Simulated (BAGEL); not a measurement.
# C4H4Cl+ (SMILES C[c+]1cc1Cl) at 4 levels

We compute a comparison of 4 runs (HF/STO-3G, HF/3-21G, HF/6-31G*, HF/def2-SVP) of C4H4Cl+. 

The calculation is run with BAGEL 1.2.2.

1 further run of the same task is left out (set aside as unsound or not needed).

## 1. The structure to begin with

The species is C4H4Cl+ (9 atoms), meant as a singlet with charge +1. SMILES: `C[c+]1cc1Cl`. The C1–H8 distance was set to 1.636 Å, away from the relaxed value. At this shape a bond of the SMILES string is far longer than usual.

Bond lengths: C1–C2 1.431 Å, C2–C3 1.383 Å, C2–C4 1.413 Å, C3–C4 1.387 Å, C4–Cl5 1.621 Å, C1–H6 1.096 Å, C1–H7 1.090 Å, C3–H9 1.070 Å. Some angles: C1–C2–C3 150.4°, C1–C2–C4 150.1°, C3–C2–C4 59.5°, C2–C3–C4 61.3°, C2–C4–C3 59.2°, C2–C4–Cl5 150.9°, C3–C4–Cl5 149.9°, C2–C1–H6 108.2°, C2–C1–H7 111.8°, C2–C3–H9 149.3°. A long bond or contact: C1–H8 1.636 Å.

## 2. The energy at HF/STO-3G (density fitting with qzvpp-jkfit) (run 1)

The input, input.json:

```json
{ "bagel" : [

{
  "title" : "molecule",
  "basis" : "sto-3g",
  "df_basis" : "qzvpp-jkfit",
  "angstrom" : true,
  "geometry" : [
    { "atom" : "C", "xyz" : [   -0.756008,   -0.218651,   -0.964710 ] },
    { "atom" : "C", "xyz" : [    0.144872,    0.495619,   -0.112320 ] },
    { "atom" : "C", "xyz" : [    0.679122,    0.736409,    1.140590 ] },
    { "atom" : "C", "xyz" : [    1.144102,    1.478519,    0.064920 ] },
    { "atom" : "Cl", "xyz" : [    2.126742,    2.621649,   -0.530130 ] },
    { "atom" : "H", "xyz" : [   -1.706718,    0.326899,   -0.992090 ] },
    { "atom" : "H", "xyz" : [   -0.389508,   -0.266891,   -1.989980 ] },
    { "atom" : "H", "xyz" : [   -1.083020,   -1.708770,   -0.374690 ] },
    { "atom" : "H", "xyz" : [    0.712442,    0.508799,    2.185060 ] }
  ]
},
{ "title" : "hf", "charge" : 1 },
{ "title" : "print", "file" : "orbitals.molden", "orbitals" : true }

]}
```

Run with:

```sh
$ BAGEL_NUM_THREADS=1 BAGEL input.json > input.out
```

The program printed:

```text
* using 1 threads per process

  ===============================================================
  ===============================================================

  *** Geometry ***

  { "atom" : "C", "xyz" : [     -1.428648,     -0.413191,     -1.823038 ] },
  { "atom" : "C", "xyz" : [      0.273768,      0.936584,     -0.212254 ] },
  { "atom" : "C", "xyz" : [      1.283355,      1.391611,      2.155403 ] },
[... 5 lines of this table left out ...]
  { "atom" : "H", "xyz" : [      1.346320,      0.961491,      4.129165 ] },

  Number of auxiliary basis functions:      500

  Since a DF basis is specified, we compute 2- and 3-index integrals:
    o Being stored without compression. Storage requirement is 0.004 GB

  Number of basis functions:       33
  Number of electrons      :       45

    * METHOD: MOLECULE                             0.20

  *** RHF ***

  === Nuclear Repulsion ===
   185.4701848471

      * DIIS with orbital gradients will be used.

  === RHF iteration (sto-3g) ===
      0       -605.95185859          0.01686294           0.03
      1       -606.06987673          0.00581526           0.03
      2       -606.08203301          0.00152437           0.03
[... 11 lines of this table left out ...]
     14       -606.08324151          0.00000000           0.03
    * SCF iteration converged.

    * Permanent dipole moment:
           (    1.038361,     1.297172,    -0.799813) a.u.

    * METHOD: HF                                   0.48

    * METHOD: PRINT                                0.00

  ===============================================================
```

Run time: 0.85 s. Hardware: 1 thread of Arm Neoverse V2, shared host.

## 3. A single-point energy at HF/3-21G (density fitting with qzvpp-jkfit) (run 2)

The input, calc.json:

```json
{ "bagel": [

{
  "title": "molecule",
  "basis": "3-21g",
  "df_basis": "qzvpp-jkfit",
  "angstrom": true,
  "geometry": [
    { "atom": "C", "xyz": [      -0.756008,      -0.218651,      -0.964710 ] },
    { "atom": "C", "xyz": [       0.144872,       0.495619,      -0.112320 ] },
    { "atom": "C", "xyz": [       0.679122,       0.736409,       1.140590 ] },
    { "atom": "C", "xyz": [       1.144102,       1.478519,       0.064920 ] },
    { "atom": "Cl", "xyz": [       2.126742,       2.621649,      -0.530130 ] },
    { "atom": "H", "xyz": [      -1.706718,       0.326899,      -0.992090 ] },
    { "atom": "H", "xyz": [      -0.389508,      -0.266891,      -1.989980 ] },
    { "atom": "H", "xyz": [      -1.083020,      -1.708770,      -0.374690 ] },
    { "atom": "H", "xyz": [       0.712442,       0.508799,       2.185060 ] }
  ]
},

{ "title": "hf", "charge": 1 },

{ "title": "print", "file": "orbitals.molden", "orbitals": true }

]}
```

Run with:

```sh
$ BAGEL_NUM_THREADS=1 BAGEL calc.json > calc.out
```

The program printed:

```text
* using 1 threads per process

  ===============================================================
  ===============================================================

  *** Geometry ***

  { "atom" : "C", "xyz" : [     -1.428648,     -0.413191,     -1.823038 ] },
  { "atom" : "C", "xyz" : [      0.273768,      0.936584,     -0.212254 ] },
  { "atom" : "C", "xyz" : [      1.283355,      1.391611,      2.155403 ] },
[... 5 lines of this table left out ...]
  { "atom" : "H", "xyz" : [      1.346320,      0.961491,      4.129165 ] },

  Number of auxiliary basis functions:      500

  Since a DF basis is specified, we compute 2- and 3-index integrals:
    o Being stored without compression. Storage requirement is 0.013 GB

  Number of basis functions:       57
  Number of electrons      :       45

    * METHOD: MOLECULE                             0.20

  *** RHF ***

  === Nuclear Repulsion ===
   185.4701848471

      * DIIS with orbital gradients will be used.

  === RHF iteration (3-21g) ===
      0       -609.68279534          0.01471954           0.05
      1       -609.75847978          0.00647896           0.05
      2       -609.77058607          0.00213831           0.05
[... 11 lines of this table left out ...]
     14       -609.77247717          0.00000000           0.05
    * SCF iteration converged.

    * Permanent dipole moment:
           (    0.973684,     1.123217,    -0.717631) a.u.

    * METHOD: HF                                   0.84

    * METHOD: PRINT                                0.01

  ===============================================================
```

It took 1.2 s on 1 thread of Arm Neoverse V2, shared host; peak memory 0.091 GiB.

Run 3 isn't shown in full; the table further down has it.

## 4. A single-point energy at HF/def2-SVP (density fitting with qzvpp-jkfit) (run 4)

The input, input.json:

```json
{ "bagel": [

{
  "title": "molecule",
  "basis": "svp",
  "df_basis": "qzvpp-jkfit",
  "angstrom": "true",
  "geometry": [
    { "atom": "C", "xyz": [      -0.756008,      -0.218651,      -0.964710 ] },
    { "atom": "C", "xyz": [       0.144872,       0.495619,      -0.112320 ] },
    { "atom": "C", "xyz": [       0.679122,       0.736409,       1.140590 ] },
    { "atom": "C", "xyz": [       1.144102,       1.478519,       0.064920 ] },
    { "atom": "Cl", "xyz": [       2.126742,       2.621649,      -0.530130 ] },
    { "atom": "H", "xyz": [      -1.706718,       0.326899,      -0.992090 ] },
    { "atom": "H", "xyz": [      -0.389508,      -0.266891,      -1.989980 ] },
    { "atom": "H", "xyz": [      -1.083020,      -1.708770,      -0.374690 ] },
    { "atom": "H", "xyz": [       0.712442,       0.508799,       2.185060 ] }
  ]
},

{
  "title": "hf",
  "charge": 1
},

{
  "title": "print",
  "file": "orbitals.molden",
  "orbitals": "true"
}

]}
```

Run with:

```sh
$ BAGEL_NUM_THREADS=1 BAGEL input.json > input.out
```

The program printed:

```text
* using 1 threads per process

  ===============================================================
  ===============================================================

  *** Geometry ***

  { "atom" : "C", "xyz" : [     -1.428648,     -0.413191,     -1.823038 ] },
  { "atom" : "C", "xyz" : [      0.273768,      0.936584,     -0.212254 ] },
  { "atom" : "C", "xyz" : [      1.283355,      1.391611,      2.155403 ] },
[... 5 lines of this table left out ...]
  { "atom" : "H", "xyz" : [      1.346320,      0.961491,      4.129165 ] },

  Number of auxiliary basis functions:      500

  Since a DF basis is specified, we compute 2- and 3-index integrals:
    o Being stored without compression. Storage requirement is 0.035 GB

  Number of basis functions:       94
  Number of electrons      :       45

    * METHOD: MOLECULE                             0.26

  *** RHF ***

  === Nuclear Repulsion ===
   185.4701848471

      * DIIS with orbital gradients will be used.

  === RHF iteration (svp) ===
      0       -612.51470563          0.01058271           0.09
      1       -612.60206673          0.00479772           0.09
      2       -612.61547363          0.00182456           0.09
[... 11 lines of this table left out ...]
     14       -612.61813940          0.00000000           0.09
    * SCF iteration converged.

    * Permanent dipole moment:
           (    0.844760,     0.977239,    -0.670352) a.u.

    * METHOD: HF                                   1.53

    * METHOD: PRINT                                0.01

  ===============================================================
```

It took 2 s on 1 thread of Arm Neoverse V2, shared host; peak memory 0.14 GiB.

## 5. All runs side by side

```
run                                                              level  energy (Eh)  HOMO energy (eV)  LUMO energy (eV)  HOMO–LUMO gap (eV)  wall time
  1                       HF/STO-3G (density fitting with qzvpp-jkfit)  -606.083242            -15.92             -0.99               14.93     0.85 s
  2                        HF/3-21G (density fitting with qzvpp-jkfit)  -609.772477            -16.89             -3.02               13.87      1.2 s
  3  HF/6-31G* (density fitting with qzvpp-jkfit, spherical functions)  -612.860208            -16.78             -2.74               14.04      1.8 s
  4                     HF/def2-SVP (density fitting with qzvpp-jkfit)  -612.618139            -16.84             -2.93               13.91        2 s
```

## 6. Outcome

| quantity | value |
| --- | --- |
| run 4: total energy | -612.61814 Eh |
| run 4: HOMO energy | -16.84 eV |
| run 4: LUMO energy | -2.93 eV |
| run 4: HOMO–LUMO gap | 13.91 eV |

In words: The HOMO–LUMO gap runs from 13.87 eV (HF/3-21G) to 14.93 eV (HF/STO-3G). In run 1 the basis is minimal, so the values are rough. All runs together took 5.8 s, the longest 2 s.
